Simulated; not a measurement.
**MgNH2Cl (SMILES [NH2][Mg][Cl]) at HF/def2-SVPD**

What is the energy change on altering one bond length of MgNH2Cl at HF/def2-SVPD? 

Program for the calculation: unnamed code.

78 further runs of the same task are left out: 78 set aside as unsound or not needed. Runs told in other sessions of the task aren't counted.

## (1) Starting point

MgNH2Cl: 5 atoms, total charge 0, spin state singlet. SMILES: `[NH2][Mg][Cl]`. The coordinates come from a PBE0-D4/def2-TZVP relaxation.

Bond lengths: N1–Mg2 1.874 Å, Mg2–Cl3 2.184 Å, N1–H4 1.009 Å, N1–H5 1.009 Å. Angles: N1–Mg2–Cl3 180.0°, Mg2–N1–H4 126.3°, Mg2–N1–H5 126.3°, H4–N1–H5 107.3°.

## (2) The energy at HF/def2-SVPD

Contents of run.yaml:

```yaml
crystal:
  periodic: [false, false, false]
  atoms:
    - {symbol: N, position_ang: [-0.617700, 0.544600, -0.444600]}
    - {symbol: Mg, position_ang: [0.624500, -0.561800, 0.418000]}
    - {symbol: Cl, position_ang: [2.072300, -1.850800, 1.423300]}
    - {symbol: H, position_ang: [-0.787700, 1.519100, -0.248100]}
    - {symbol: H, position_ang: [-1.241500, 0.275300, -1.190000]}
basis:
  gaussian:
    orbitals: def2-SVPD
hamiltonian:
  xc: hf
accuracy: high
output: {orbitals: {seedname: orbitals}}
```

On the command line:

```bash
$ dft run run.yaml --threads 1 --pin off --max-ram 2610MiB --events-out events.jsonl --progress --plain --runs-dir runs
```

The program printed:

```text
Warning: RAYON_NUM_THREADS=1 ignored (pool sized by the plan → 1); use --threads N
Functional definition: HF
  name "HF"
  exchange = exact_x
  correlation = 0
1539 factors; integrals over basis functions are off by at most 3.7e-9 eV
mean field evaluation 1: about -19441.6666 eV, gradient 3.6e1 eV
mean field evaluation 2: about -19441.7237 eV, gradient 3.6e1 eV
mean field evaluation 4: about -19444.6649 eV, gradient 2.1e0 eV
mean field evaluation 8: about -19444.6976 eV, gradient 7.1e-4 eV
mean field -19444.69763605 eV, -714.5794580352 hartree, gradient 1.4e-8 eV, S^2 0.000000; 0 other end points of the search recorded, 0 dependent functions left out
reference -19444.69763605 eV, -714.5794580352 hartree; 19, 19 occupied and 65, 65 virtual orbitals, 1539 factors
Total energy: -19444.69763605 eV, -714.5794580352 hartree
```

It took 1.6 s on 1 thread of Arm Neoverse V1, shared host; peak memory 0.18 GiB.

## (3) The distorted shape

Contents of input.yaml:

```yaml
crystal:
  periodic: [false, false, false]
  atoms:
    - symbol: N
      position_ang: [-0.524122, 0.584998, -0.332781]
    - symbol: Mg
      position_ang: [0.718078, -0.521402, 0.529819]
    - symbol: Cl
      position_ang: [2.165878, -1.810402, 1.535119]
    - symbol: H
      position_ang: [-0.694122, 1.559498, -0.136281]
    - symbol: H
      position_ang: [-1.241500, 0.275300, -1.190000]
basis:
  gaussian: {orbitals: def2-SVPD}
hamiltonian: {xc: hf}
output: {orbitals: {seedname: orbitals}}
accuracy: high
```

On the command line:

```bash
$ dft run input.yaml --threads 1 --pin off --max-ram 2610MiB --events-out events.jsonl --progress --plain --runs-dir runs
```

The program printed:

```text
Warning: RAYON_NUM_THREADS=1 ignored (pool sized by the plan → 1); use --threads N
Functional definition: HF
  name "HF"
  exchange = exact_x
  correlation = 0
1550 factors; integrals over basis functions are off by at most 3.7e-9 eV
mean field evaluation 1: about -19441.2709 eV, gradient 3.5e1 eV
mean field evaluation 2: about -19441.3254 eV, gradient 3.5e1 eV
mean field evaluation 4: about -19444.2037 eV, gradient 2.2e0 eV
mean field evaluation 8: about -19444.2368 eV, gradient 6.2e-4 eV
mean field -19444.23680577 eV, -714.5625228348 hartree, gradient 1.5e-8 eV, S^2 0.000000; 0 other end points of the search recorded, 0 dependent functions left out
reference -19444.23680577 eV, -714.5625228348 hartree; 19, 19 occupied and 65, 65 virtual orbitals, 1550 factors
Total energy: -19444.23680577 eV, -714.5625228348 hartree
```

Run time: 1.6 s. Hardware: 1 thread of Arm Neoverse V1, shared host; peak memory 0.18 GiB.

## (4) Results

Level: HF/def2-SVPD.

```
                                                         quantity          value
                                        first shape: total energy  -714.57946 Eh
                                         first shape: HOMO energy      -10.07 eV
                                         first shape: LUMO energy        0.69 eV
                                       first shape: HOMO–LUMO gap       10.76 eV
                                    distorted shape: total energy  -714.56252 Eh
                                     distorted shape: HOMO energy      -10.06 eV
                                     distorted shape: LUMO energy        0.66 eV
                                   distorted shape: HOMO–LUMO gap       10.72 eV
energy change with the N1–H5 bond stretched from 1.009 to 1.160 Å       0.461 eV
```

**Reading.** With the N1–H5 bond stretched from 1.009 to 1.160 Å the energy rises by 0.46 eV (44.5 kJ/mol). The first shape isn't relaxed at this level, so the change isn't measured from a minimum.
